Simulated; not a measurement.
Breaking the B1–F2 bond in BF (multiplicity 1 held). Energies count from the point at 1.265 Å.


Restricted levels (R-, RO-) in cc, def2 and unpolarised 6-31G sets keep to the state of the molecule at rest. U- levels take the lowest unrestricted solution at each point, which mixes spins at long bonds. Active spaces are followed from rest. Levels need not reach the same state.

Frozen-core correlation.

Programs: an electronic-structure code (Gaussian basis) for Hartree–Fock, density functionals and correlated methods. Each number belongs to the level named beside it.

```json
[
 {"level": "R-PBE/cc-pVTZ", "energy at R = 5.060 Å (kcal/mol)": "184.35"},
 {"level": "U-PBE/cc-pVTZ", "energy at R = 5.060 Å (kcal/mol)": "170.38"},
 {"level": "R-r2SCAN/cc-pVTZ", "energy at R = 5.060 Å (kcal/mol)": "…"},
 {"level": "U-r2SCAN/cc-pVTZ", "energy at R = 5.060 Å (kcal/mol)": "171.62"},
 {"level": "R-CCSD(T)/cc-pVTZ", "energy at R = 5.060 Å (kcal/mol)": "-544.90"},
 {"level": "U-CCSD(T)/cc-pVTZ", "energy at R = 5.060 Å (kcal/mol)": "177.74"},
 {"level": "CASSCF(10,8)/cc-pVTZ", "energy at R = 5.060 Å (kcal/mol)": "180.69"},
 {"level": "FIC-MRCISD on CASSCF(10,8)/cc-pVTZ", "energy at R = 5.060 Å (kcal/mol)": "177.70"},
 {"level": "FIC-MRCISD+Q on CASSCF(10,8)/cc-pVTZ", "energy at R = 5.060 Å (kcal/mol)": "174.83"}
]
```

The R-CCSD(T) value of -544.90 kcal/mol is a failure of the method, not the energy of the stretched bond: on a closed-shell reference the coupled-cluster curve turns over at long distance and here collapses far below the molecule at rest.

Problem. Some entries are withheld; supply them.

Solution. 
- R-r2SCAN/cc-pVTZ, energy at R = 5.060 Å (kcal/mol): 192.28

Doubts at one or more of the structures used: a restricted determinant that unrestricted orbitals would lower (R-PBE/cc-pVTZ, R-r2SCAN/cc-pVTZ, R-CCSD(T)/cc-pVTZ); a spin-contaminated determinant (U-PBE/cc-pVTZ, U-r2SCAN/cc-pVTZ, U-CCSD(T)/cc-pVTZ); other coupled-cluster roots lie near (R-CCSD(T)/cc-pVTZ); T1 above 0.05 (R-CCSD(T)/cc-pVTZ).

The program is an electronic-structure code.
